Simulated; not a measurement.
# A reaction path, image by image

CH2OS2, closed shell, from CH₂OS₂ ([O][C]([SH])[SH]) to CH₂OS₂ ([OH][C]([S])[SH]); BLYP-D4/def2-SVP. Settings:

```yaml
hamiltonian: {xc: {name: BLYP}, dispersion: d4}
neb:
  images: 4
  climbing: true
  max_iterations: 40
  initial_path: idpp
  max_displacement: 0.1
```

First end:

H1  (2.008, 0.987, 0.492)
S2  (1.361, 0.791, -0.668)
C3  (-0.010, -0.020, 0.122)
S4  (-1.222, -0.506, -1.084)
O5  (-0.103, -0.210, 1.297)
H6  (-2.034, -1.042, -0.159)
(Å)

Second end:

H1  (1.204, 0.482, 1.202)
S2  (1.270, 0.824, -1.336)
C3  (0.198, 0.142, -0.320)
S4  (-1.285, -0.564, -0.878)
O5  (0.353, 0.063, 1.001)
H6  (-1.740, -0.947, 0.330)
(Å)

The ends were relaxed with PBE0-D4 in triple zeta, so they are not quite minima here (largest force components 1.75 and 0.98 eV/Å).

Energies along the converged band: It took 9 iterations. Path lengths are measured after rigid turns and shifts between images are taken out.
| image | path length (Å) | energy (kcal/mol) |
| --- | --- | --- |
| 0 | 0.00 | 0.00 |
| 1 | 0.35 | 2.25 |
| 2 | 0.70 | 14.63 |
| 3 (climbing) | 1.05 | 28.52 |
| 4 | 1.45 | 12.14 |
| 5 | 1.84 | 7.08 |
Energies count from the first end.

The images between the ends:
Image 1:
```json
{"atom": "H1", "x (Å)": "1.8227", "y (Å)": "0.8864", "z (Å)": "0.5760"}
{"atom": "S2", "x (Å)": "1.4393", "y (Å)": "0.8379", "z (Å)": "-0.7328"}
{"atom": "C3", "x (Å)": "0.0206", "y (Å)": "0.0051", "z (Å)": "0.0192"}
{"atom": "S4", "x (Å)": "-1.2967", "y (Å)": "-0.5455", "z (Å)": "-1.0827"}
{"atom": "O5", "x (Å)": "-0.0085", "y (Å)": "-0.1567", "z (Å)": "1.2220"}
{"atom": "H6", "x (Å)": "-1.9775", "y (Å)": "-1.0271", "z (Å)": "-0.0017"}
```

Image 2:
```json
{"atom": "H1", "x (Å)": "1.5954", "y (Å)": "0.7630", "z (Å)": "0.6215"}
{"atom": "S2", "x (Å)": "1.4583", "y (Å)": "0.8574", "z (Å)": "-0.8024"}
{"atom": "C3", "x (Å)": "0.0614", "y (Å)": "0.0362", "z (Å)": "-0.0654"}
{"atom": "S4", "x (Å)": "-1.3157", "y (Å)": "-0.5644", "z (Å)": "-1.0244"}
{"atom": "O5", "x (Å)": "0.1280", "y (Å)": "-0.0770", "z (Å)": "1.1589"}
{"atom": "H6", "x (Å)": "-1.9273", "y (Å)": "-1.0152", "z (Å)": "0.1118"}
```

Image 3:
```json
{"atom": "H1", "x (Å)": "1.4131", "y (Å)": "0.6524", "z (Å)": "0.7446"}
{"atom": "S2", "x (Å)": "1.4244", "y (Å)": "0.8580", "z (Å)": "-0.9361"}
{"atom": "C3", "x (Å)": "0.1086", "y (Å)": "0.0709", "z (Å)": "-0.1474"}
{"atom": "S4", "x (Å)": "-1.3176", "y (Å)": "-0.5724", "z (Å)": "-0.9658"}
{"atom": "O5", "x (Å)": "0.2822", "y (Å)": "0.0074", "z (Å)": "1.1228"}
{"atom": "H6", "x (Å)": "-1.9105", "y (Å)": "-1.0161", "z (Å)": "0.1819"}
```

Image 4:
```json
{"atom": "H1", "x (Å)": "1.2889", "y (Å)": "0.5564", "z (Å)": "0.9759"}
{"atom": "S2", "x (Å)": "1.3588", "y (Å)": "0.8483", "z (Å)": "-1.1455"}
{"atom": "C3", "x (Å)": "0.1635", "y (Å)": "0.1118", "z (Å)": "-0.2389"}
{"atom": "S4", "x (Å)": "-1.3123", "y (Å)": "-0.5738", "z (Å)": "-0.9190"}
{"atom": "O5", "x (Å)": "0.3879", "y (Å)": "0.0682", "z (Å)": "1.0844"}
{"atom": "H6", "x (Å)": "-1.8868", "y (Å)": "-1.0109", "z (Å)": "0.2431"}
```

The band counts as converged below 0.05 eV/Å. The run took about 55 s on 2 CPU threads of an Arm Neoverse V1 (shared host).
